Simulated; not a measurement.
Reaction: C2H4O (SMILES C1CO1) + H+ → C2H5O+ (SMILES [OH+]1CC1)
Each species at its own B3LYP-D3(BJ)/def2-TZVP minimum.

Wanted: proton affinity (enthalpy at 298 K, B3LYP-D3(BJ) rigid-rotor harmonic-oscillator terms), positive where energy is released, in kcal/mol. Open shells are spin-unrestricted; no spin-orbit coupling. Correlated methods leave the cores frozen. Rows without X2C or -DK are non-relativistic. CBS(X,Y): correlation extrapolated as X^-3, Hartree-Fock from the larger set (Q,5: extrapolated as (X+1)exp(-9√X)). A bracket is a step between two methods taken in the basis named. '+ core + X2C': CCSD(T) terms for core correlation (cc-pwCVTZ) and scalar relativity (cc-pVTZ-DK).

```
level                                      program  proton affinity (kcal/mol)
-----------------------------------------  -------  --------------------------
MP2/cc-pV5Z                                unnamed                       181.6
MP2/CBS(cc-pVQZ,cc-pV5Z)                   unnamed                       181.0
CCSD/CBS(cc-pVTZ,cc-pVQZ)                  unnamed                       185.3
CCSD(T)/cc-pV5Z                            unnamed                       184.2
CCSD(T)/CBS(cc-pVTZ,cc-pVQZ) + core + X2C  unnamed                       184.0
```

Task: Predict the result of CCSD(T)/CBS(cc-pVQZ,cc-pV5Z) + [CCSDT(Q) - CCSD(T)]/cc-pVDZ + core + X2C.

Result: 183.5 kcal/mol; the difference of CCSD(T)/CBS(cc-pVTZ,cc-pVQZ) + core + X2C is 0.5 kcal/mol.
